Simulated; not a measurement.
Below is the output of a Python script on the program, Python API that makes a geometry optimisation of C5H6O, SMILES O=C1C=CCC1. Write a script that gives it. Level of theory: PBE, 6-31G* basis, multiplicity 1, D4 dispersion.

```xyz
12

O     2.1186    1.2931    0.0859
C     1.0475    0.7098    0.0238
C    -0.1938    1.3688   -0.4022
C    -1.1441    0.4329   -0.3464
C    -0.6690   -0.9107    0.1061
C     0.8240   -0.7349    0.3616
H    -0.2637    2.4022   -0.6904
H    -2.1786    0.6203   -0.6054
H    -0.8499   -1.6672   -0.6645
H    -1.1903   -1.2212    1.0175
H     1.0771   -0.9207    1.4091
H     1.4221   -1.3726   -0.2952
```

`python c5h6o_opt.py` gives:
```text
converged              True
free_energy_ev         -7320.504779586173
reference_energy_ev    -7320.246785477128
n_frozen               0
n_occupied             [22, 22]
n_virtual              [80, 80]
pair        before    after (A)
O0-C1        1.2212   1.2263
C1-C2        1.4685   1.4842
C1-C5        1.5004   1.5444
C2-C3        1.3350   1.3509
C2-H6        1.0751   1.0923
C3-C4        1.4952   1.5107
C3-H7        1.0828   1.0954
C4-C5        1.5249   1.5417
C4-H8        1.0949   1.1065
C4-H9        1.0949   1.1065
C5-H10       1.0935   1.1031
C5-H11       1.0935   1.1031
```

One script that gives this output:

Script `c5h6o_opt.py`:
```python
"""Geometry optimisation of C5H6O."""

import itertools

import dft as az
from ase.data import atomic_numbers, covalent_radii
import numpy as np

BASIS_SET = "6-31G*"
FUNCTIONAL = "pbe"
VDW = "d4"

geometry = (
    az.Crystal.molecule()
    .atom("O", [2.1186, 1.2931, 0.0859])
    .atom("C", [1.0475, 0.7098, 0.0238])
    .atom("C", [-0.1938, 1.3688, -0.4022])
    .atom("C", [-1.1441, 0.4329, -0.3464])
    .atom("C", [-0.669, -0.9107, 0.1061])
    .atom("C", [0.824, -0.7349, 0.3616])
    .atom("H", [-0.2637, 2.4022, -0.6904])
    .atom("H", [-2.1786, 0.6203, -0.6054])
    .atom("H", [-0.8499, -1.6672, -0.6645])
    .atom("H", [-1.1903, -1.2212, 1.0175])
    .atom("H", [1.0771, -0.9207, 1.4091])
    .atom("H", [1.4221, -1.3726, -0.2952])
)

base = (
    geometry.calculation()
    .basis(gaussian=BASIS_SET)
    .functional(FUNCTIONAL, dispersion=VDW)
)
symbols = [site.symbol for site in geometry.cartesian_sites]
start = np.array([site.position_ang for site in geometry.cartesian_sites], dtype=float)
r = base.relax(force_tolerance=0.005, max_steps=100).run(threads=1).report
end = np.array(r["positions_ang"])

for key in ("converged", "free_energy_ev", "reference_energy_ev", "n_frozen", "n_occupied", "n_virtual"):
    print(f"{key:22s} {r[key]}")

# pairs closer than 1.2 times the sum of covalent radii, before or after
radius = [covalent_radii[atomic_numbers[s]] for s in symbols]
span = lambda where, i, j: np.linalg.norm(where[i] - where[j])
bonded = [(i, j) for i, j in itertools.combinations(range(len(symbols)), 2) if min(span(start, i, j), span(end, i, j)) < 1.2 * (radius[i] + radius[j])]
print("pair        before    after (A)")
for i, j in bonded:
    print(f"{symbols[i]}{i}-{symbols[j]}{j}".ljust(10), f"{span(start, i, j):8.4f} {span(end, i, j):8.4f}")
```

Reading the output:
- Total energies depend on the basis set; only differences at equal settings carry meaning.
- The end point is the stationary point reached from this start; no frequency run checks that it is a minimum, and the basis set is modest.
- Total less reference energy is the dispersion correction.
- Wall time of the script: 37 s on 1 thread of Arm Neoverse V1, on a shared host, peak memory 0.21 GiB.
